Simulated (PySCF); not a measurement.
Species: [Cu(dimethyldithiocarbamate)2], C₆H₁₂CuN₂S₄ (doublet state).
Geometry (PBE0-D3(BJ)/def2-SVP, Å), atoms numbered from 1 in this order:
```
atom  x, y, z in Å
C1    -4.7787    1.5818    0.4330
N2    -4.0714    0.3249    0.3293
C3    -4.8689   -0.8850    0.2774
C4    -2.7378    0.2494    0.2898
S5    -1.7164    1.6316    0.3319
Cu6   -0.0041    0.0390    0.2748
S7     1.7080   -1.5478    0.2013
C8     2.7316   -0.1684    0.2093
S9     1.9422    1.3552    0.2973
N10    4.0611   -0.2936    0.1444
C11    4.6791   -1.6003    0.0478
C12    4.9442    0.8494    0.0782
S13   -1.9497   -1.2721    0.1952
H14   -4.0562    2.3992    0.5434
H15   -5.3864    1.7612   -0.4689
H16   -5.4435    1.5717    1.3114
H17   -4.6766   -1.5214    1.1557
H18   -4.6273   -1.4725   -0.6216
H19   -5.9306   -0.6098    0.2549
H20    5.7350   -1.5170    0.3366
H21    4.1741   -2.3090    0.7186
H22    4.6177   -1.9984   -0.9790
H23    5.5223    0.8316   -0.8601
H24    5.6474    0.8400    0.9264
H25    4.3532    1.7723    0.1140
```

The hyperfine couplings belong to this conformer and change with its torsions.

The species is [Cu(dimethyldithiocarbamate)2], `CN(C)C1[S][Cu]2([S]C(=[S]->2)N(C)C)<-[S]=1` [radical].

Level of theory: UKS PBE0, IGLO-III on C N S, def2-TZVP with uncontracted s and p shells and three added tight s functions on Cu, pcH-1 on H, non-relativistic, mean-field spin-orbit, GIAO in PySCF 2.14.0. Isolated species at its PBE0-D3(BJ)/def2-SVP geometry, gas phase. Scalar relativity, which matters for contact couplings of copper and heavier atoms, is left out. Stability of the SCF solution: not tested.

What is the g tensor, term by term?

```json
{"Δg (ppt)": "relativistic mass correction", "1": "-0.79", "2": "-0.79", "3": "-0.79"}
{"Δg (ppt)": "gauge correction", "1": "0.03", "2": "0.04", "3": "0.26"}
{"Δg (ppt)": "orbital Zeeman/spin–orbit", "1": "20.69", "2": "26.32", "3": "78.42"}
{"Δg (ppt)": "total", "1": "19.93", "2": "25.57", "3": "77.90"}
```

So g = 2.02225, 2.02789, 2.08022 and g_iso = 2.04345; the tensor is close to axial: the two nearest values differ by 10 % of g3 − g1. 

What effective moment and Curie constant follow for a powder?

With the mean of g² = 4.1764 and S(S+1) = 0.75: μ_eff = √(⟨g²⟩S(S+1)) = 1.770 μB and χT = 0.12505·⟨g²⟩·S(S+1) = 0.392 cm³ K/mol (cgs; spin-Hamiltonian part alone).

At 33.952 GHz, how far is the centre of the isotropic spectrum from where a free electron (g = 2.002319) resonates?

B = hν/(g μB) with μB/h = 13.99624 MHz/mT gives 1211.49 mT for the free electron and 1187.11 mT at g_iso, 24.39 mT lower.

How much does each term add to the isotropic shift?

The orbital-Zeeman/spin–orbit term 41.81, the mass correction -0.79 and the gauge correction 0.11 ppt, for a total of 41.13 ppt. The orbital-Zeeman/spin–orbit term is the largest in size. The mass correction is the same along every axis, so the anisotropy comes from the other two: their spans along these axes are 0.23 (gauge) and 57.74 ppt (orbital Zeeman/spin–orbit).

In a frozen sample, at which fields do the three g values resonate at 9.5, 34, 94 and 263 GHz (hyperfine left aside), and which band first spreads them over more than twice a line width of 0.5 mT?

```
band    GHz  B(g3) mT  B(g2) mT  B(g1) mT  spread mT
   X    9.5    326.29    334.71    335.64       9.35
   Q   34.0   1167.77   1197.90   1201.25      33.47
   W   94.0   3228.55   3311.85   3321.10      92.55
   J  263.0   9033.08   9266.15   9292.01     258.93
```

The spread grows in proportion to the frequency. X band is the first where it exceeds 1.0 mT.

Largest spin populations (Mulliken): Cu6 (+0.35), S9 (+0.17), S13 (+0.17) and S7 (+0.17). Five atoms exceed +0.15.

The HOMO–LUMO gaps are 4.49 eV among the α and 3.80 eV among the β orbitals.

The run took 48 min of wall time (grids of density and orbitals included) on an Arm Neoverse V1 with one thread, no GPU (shared host), and the process peaked at 2.4 GiB of memory.
